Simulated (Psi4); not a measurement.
**MP3/6-311++G(3df,3pd) (density fitting, density fitting for correlation) run of SiHF (SMILES F[SiH])**

Aim: the energy change on altering one bond length of SiHF at MP3/6-311++G(3df,3pd) (density fitting, density fitting for correlation), from 2 runs. 

The calculation is run with Psi4 1.11.

3 further runs of the same task are left out: 1 that didn't finish, 2 set aside as unsound or not needed.

## (1) The molecule

The species is SiHF (3 atoms), meant as a singlet with charge 0. SMILES: `F[SiH]`. Geometry: relaxed at PBE0-D4/def2-TZVP.

Bond lengths: F1–Si2 1.612 Å, Si2–H3 1.541 Å. Angles: F1–Si2–H3 96.3°.

## (2) The energy at MP3/6-311++G(3df,3pd) (density fitting, density fitting for correlation)

input.dat reads:

```
memory 1600 MB

molecule molecule1 {
  0 1
  F     -2.06017942     0.04610932    -1.13818204
  Si     0.35300084     1.18939362     0.32843440
  H      1.68639159    -1.35795719     0.78480326
  units bohr
  symmetry c1
  no_reorient
  no_com
}

set basis 6-311++G(3df,3pd)
set mp_type df

E = energy('mp3')
```

Launch:

```sh
$ psi4 -n 1 input.dat output.dat
```

output.dat:

```text
[...]
  Running in c1 symmetry.
[...]
  Nuclear repulsion =   48.194575458699973
[...]
  Multiplicity = 1
[...]
  Nalpha       = 12
  Nbeta        = 12
[...]
    Number of basis functions: 104
[...]
   @DF-RHF iter   1:  -388.96305363511232   -7.43327e-01   3.23224e-03 ADIIS/DIIS
[...]
   @DF-RHF iter  10:  -388.99993795680200   -6.42331e-12   5.22859e-09 DIIS
[...]
    Orbital Energies [Eh]
    ---------------------
    Doubly Occupied:
       1A    -68.839585     2A    -26.295299     3A     -6.179005
       4A     -4.282203     5A     -4.282160     6A     -4.280049
       7A     -1.591659     8A     -0.762386     9A     -0.676599
      10A     -0.661219    11A     -0.566480    12A     -0.352365
[...]
  @DF-RHF Final Energy:  -388.99993795680200
   => Energetics <=
    Nuclear Repulsion Energy =             48.1945754586999726
    One-Electron Energy =                -636.8510087484191899
    Two-Electron Energy =                 199.6564953329172454
    Total Energy =                       -388.9999379568019435
[...]
 Multipole Moments:
 ------------------------------------------------------------------------------------
     Multipole            Electronic (a.u.)      Nuclear  (a.u.)        Total (a.u.)
 ------------------------------------------------------------------------------------
 L = 1.  Multiply by 2.5417464519 to convert [e a0] to [Debye]
 Dipole X            :         12.2879255          -11.9132114            0.3747141
 Dipole Y            :        -15.6678993           15.7085374            0.0406381
 Dipole Z            :          5.0732438           -4.8607535            0.2124903
 Magnitude           :                                                    0.4326825
[...]
	DF-MP2 Total Energy (a.u.)         :  -389.54308430009274
[...]
	DF-MP3 Total Energy (a.u.)         :  -389.55246592456263
[...]
```

Run time: 3.6 s. Hardware: 1 thread of Intel Xeon Platinum 8488C (Sapphire Rapids), shared host; peak memory 0.27 GiB.

## (3) The distorted shape

job.dat reads:

```
memory 1.6 GB

molecule {
  0 1
  F
  Si 1 r2
  H 2 r3 1 a3

  r2 = 1.612168
  r3 = 1.8487
  a3 = 96.30929
  symmetry c1
  no_reorient
  no_com
}

set basis 6-311++G(3df,3pd)
set reference rhf
set mp_type df

energy_value = energy('mp3')
```

Launch:

```sh
$ psi4 job.dat job.out -n 1
```

job.out:

```text
[...]
  Running in c1 symmetry.
[...]
  Nuclear repulsion =   47.209405751490962
[...]
  Multiplicity = 1
[...]
  Nalpha       = 12
  Nbeta        = 12
[...]
    Number of basis functions: 104
[...]
   @DF-RHF iter   1:  -388.94252425342813   -8.06345e-01   3.23233e-03 DIIS/ADIIS
[...]
   @DF-RHF iter  10:  -388.97940656730759   -2.13163e-11   6.79220e-09 DIIS
[...]
    Orbital Energies [Eh]
    ---------------------
    Doubly Occupied:
       1A    -68.866502     2A    -26.305777     3A     -6.202526
       4A     -4.305235     5A     -4.305125     6A     -4.302720
       7A     -1.601213     8A     -0.766617     9A     -0.681523
      10A     -0.670471    11A     -0.528376    12A     -0.349782
[...]
  @DF-RHF Final Energy:  -388.97940656730759
   => Energetics <=
    Nuclear Repulsion Energy =             47.2094057514909622
    One-Electron Energy =                -634.6058936801193795
    Two-Electron Energy =                 198.4170813613207827
    Total Energy =                       -388.9794065673075920
[...]
 Multipole Moments:
 ------------------------------------------------------------------------------------
     Multipole            Electronic (a.u.)      Nuclear  (a.u.)        Total (a.u.)
 ------------------------------------------------------------------------------------
 L = 1.  Multiply by 2.5417464519 to convert [e a0] to [Debye]
 Dipole X            :         -2.0238167            1.7219884           -0.3018283
 Dipole Y            :          1.3468911           -1.7213973           -0.3745061
 Dipole Z            :          0.0000000            0.0000000            0.0000000
 Magnitude           :                                                    0.4809939
[...]
	DF-MP2 Total Energy (a.u.)         :  -389.52351998832728
[...]
	DF-MP3 Total Energy (a.u.)         :  -389.53329963262723
[...]
```

Wall time 4.2 s (1 thread of Intel Xeon Platinum 8488C (Sapphire Rapids), shared host); peak memory 0.27 GiB.

## (4) Outcome

At MP3/6-311++G(3df,3pd) (density fitting, density fitting for correlation):

| quantity | value |
| --- | --- |
| first shape: total energy | -389.55247 Eh |
| first shape: HOMO energy (Hartree–Fock orbitals) | -9.59 eV |
| first shape: LUMO energy (Hartree–Fock orbitals) | 0.24 eV |
| first shape: HOMO–LUMO gap (Hartree–Fock orbitals) | 9.83 eV |
| first shape: correlation energy | -552.5 mEh |
| distorted shape: total energy | -389.53330 Eh |
| distorted shape: HOMO energy (Hartree–Fock orbitals) | -9.52 eV |
| distorted shape: LUMO energy (Hartree–Fock orbitals) | 0.11 eV |
| distorted shape: HOMO–LUMO gap (Hartree–Fock orbitals) | 9.63 eV |
| distorted shape: correlation energy | -553.9 mEh |
| energy change with the Si2–H3 bond stretched from 1.541 to 1.849 Å | 0.522 eV |

What this shows: With the Si2–H3 bond stretched from 1.541 to 1.849 Å the energy rises by 0.52 eV (12.0 kcal/mol). The first shape isn't relaxed at this level, so the change isn't measured from a minimum.
